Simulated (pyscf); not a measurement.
## Four-centre exchange: HO–Ge(OH)(OH)–OH (SMILES [OH][Ge]([OH])([OH])[OH]) + HCl (SMILES Cl) → HO–Ge(OH)(OH)–Cl (SMILES [OH][Ge]([OH])([OH])[Cl]) + H₂O (SMILES O)

Gas phase, singlet surface, charge 0. Bonds broken: Ge1–O2, Cl10–H11. Bonds formed: Ge1–Cl10, O2–H11. Optimised with ωB97X-D3(BJ)/def2-SVP in PySCF.

Transition state (Å):

```xyz
11

Ge    -0.8785     0.0062    -0.2943
O     -0.3268     1.4966     0.7673
O      0.3077     0.0977    -1.5905
O     -2.3573     0.4757    -1.0949
O     -0.5264    -1.4825     0.5296
H     -0.4531     2.3530     0.3291
H      1.0583    -0.4921    -1.4479
H     -2.2198     0.4273    -2.0519
H     -1.0636    -1.5056     1.3409
Cl    -2.3502     0.3278     2.0657
H     -1.1025     1.3193     1.5339
```

One imaginary mode, 225i cm⁻¹; descent along it reached the two sides named, in the forms told below.

```json
[
 {"bond": "Ge1–O2", "change": "breaks", "reactant side (Å)": "1.783", "saddle": "1.911", "product side": "2.292"},
 {"bond": "Cl10–H11", "change": "breaks", "reactant side (Å)": "1.312", "saddle": "1.680", "product side": "3.0"},
 {"bond": "Ge1–Cl10", "change": "forms", "reactant side (Å)": "3.8", "saddle": "2.8", "product side": "2.170"},
 {"bond": "O2–H11", "change": "forms", "reactant side (Å)": "1.770", "saddle": "1.105", "product side": "0.967"}
]
```

Electronic energies relative to the separated reactants (kJ/mol):

| level | barrier | reaction energy | reverse barrier |
|---|---|---|---|
| ωB97X-D3(BJ)/def2-TZVP | 23.1 | -32.8 | 55.9 |
| PBE/def2-TZVP | 12.7 | -29.4 | 42.1 |
| r²SCAN/def2-TZVP | 13.4 | -26.9 | 40.3 |
| B3LYP-D3(BJ)/def2-TZVP | 23.2 | -28.0 | 51.2 |
| PBE0-D3(BJ)/def2-TZVP | 15.4 | -31.2 | 46.6 |
| M06-2X/def2-TZVP | 24.0 | -21.1 | 45.1 |
| ωB97M-D3(BJ)/def2-TZVP | 27.6 | -25.6 | 53.2 |
| HF/def2-TZVP | 90.1 | -21.7 | 111.8 |

With ωB97M-D3(BJ)/def2-TZVP energies and thermal terms (ideal gas, 1 atm, RRHO with modes under 100 cm⁻¹ raised to 100, one conformer, R ln 2 for rigid chiral ones), in kJ/mol:

```json
[
 {"T (K)": "298", "ΔH‡": "31.2", "ΔG‡": "78.6", "ΔH": "-19.6", "ΔG": "-24.1"},
 {"T (K)": "600", "ΔH‡": "28.6", "ΔG‡": "127.9", "ΔH": "-20.8", "ΔG": "-28.3"},
 {"T (K)": "900", "ΔH‡": "28.5", "ΔG‡": "177.7", "ΔH": "-22.6", "ΔG": "-31.7"},
 {"T (K)": "1200", "ΔH‡": "29.5", "ΔG‡": "227.3", "ΔH": "-24.5", "ΔG": "-34.4"}
]
```

On the reactant side the descent ends in a complex, 30.6 kJ/mol under the separated species and 53.8 kJ/mol under the saddle at ωB97X-D3(BJ)/def2-TZVP. On the product side the descent ends in a complex (not fully relaxed), 23.4 kJ/mol under the separated species and 79.3 kJ/mol under the saddle at ωB97X-D3(BJ)/def2-TZVP. This is the saddle that the search found; another between the same sides may lie lower. Elements up to Kr have no core potential and no relativistic terms here.
